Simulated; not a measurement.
in.yaml

```yaml
crystal:
  periodic: [false, false, false]
  atoms:
    - {symbol: W, position_ang: [0.000000, 0.000000, 0.000000]}
    - {symbol: Cl, position_ang: [0.000000, 0.000000, 5.053000]}
basis:
  gaussian: {orbitals: def2-SVP}
magnetization: {spin_polarized: false, initial_magnetization: 1}
correlation: {active_space: {window: {electrons: 1, orbitals: 7}}}
output: {forces: true}
```

```sh
$ dft run in.yaml --threads 1 --pin off --events-out ev --progress --plain --max-ram 2393MiB
```

The program prints:

```
475 factors; integrals over basis functions are off by at most 2.5e-4 eV
mean field evaluation 1: about -14293.4060 eV, gradient 2.9e1 eV
mean field evaluation 2: about -14293.4062 eV, gradient 2.9e1 eV
mean field evaluation 4: about -14295.7382 eV, gradient 1.8e1 eV
mean field evaluation 8: about -14299.4044 eV, gradient 7.9e0 eV
mean field evaluation 16: about -14299.8406 eV, gradient 8.1e-2 eV
mean field evaluation 32: about -14299.8409 eV, gradient 2.8e-3 eV
mean field evaluation 64: about -14297.5395 eV, gradient 1.2e-3 eV
mean field evaluation 96: about -14299.8371 eV, gradient 3.9e-1 eV
mean field evaluation 128: about -14299.8392 eV, gradient 2.1e-2 eV
mean field evaluation 160: about -14299.8411 eV, gradient 8.7e-4 eV
mean field evaluation 192: about -14299.8403 eV, gradient 1.4e-2 eV
mean field evaluation 224: about -14299.8388 eV, gradient 1.6e-1 eV
mean field evaluation 256: about -14299.8392 eV, gradient 4.7e-4 eV
mean field evaluation 288: about -14299.8407 eV, gradient 8.3e-4 eV
mean field evaluation 320: about -14299.8401 eV, gradient 3.7e-2 eV
mean field evaluation 352: about -14299.8413 eV, gradient 2.3e-2 eV
mean field evaluation 384: about -14299.8411 eV, gradient 6.5e-2 eV
mean field evaluation 416: about -14299.8411 eV, gradient 3.3e-3 eV
mean field evaluation 448: about -14299.8417 eV, gradient 7.0e-3 eV
mean field evaluation 480: about -14299.8339 eV, gradient 4.4e-1 eV
mean field evaluation 512: about -14299.8407 eV, gradient 1.6e-4 eV
mean field evaluation 544: about -14299.8411 eV, gradient 2.2e-3 eV
mean field evaluation 576: about -14299.8368 eV, gradient 1.7e-2 eV
mean field evaluation 608: about -14299.8407 eV, gradient 2.5e-6 eV
mean field evaluation 640: about -14299.8331 eV, gradient 2.7e-6 eV
mean field -14299.84113172 eV, -525.5094688102 hartree, gradient 1.9e-10 eV, S^2 0.750000; 26 other end points of the search recorded, 0 dependent functions left out
reference -14299.84113172 eV, -525.5094688102 hartree; 16, 15 occupied and 34, 35 virtual orbitals, 475 factors
state -14299.84113172 eV, -525.5094688102 hartree
the calculation of the forces begins
Total energy: -14299.84113172 eV, -525.5094688102 hartree
Atom 0 at     0.000000     0.000000     0.000000 Å, force    -0.000000    -0.000000     0.015061 eV/Å
Atom 1 at     0.000000     0.000000     5.053000 Å, force     0.000000     0.000000    -0.015061 eV/Å
Dipole moment:     0.000000     0.000123     0.042985 e Å
```

Forces (eV/Å):
```
W    0.000  0.000  0.015
Cl   0.000  0.000 -0.015
```

Ran on 1 thread of Arm Neoverse V2, shared host: 54 s wall, 0.2 GiB peak host memory.
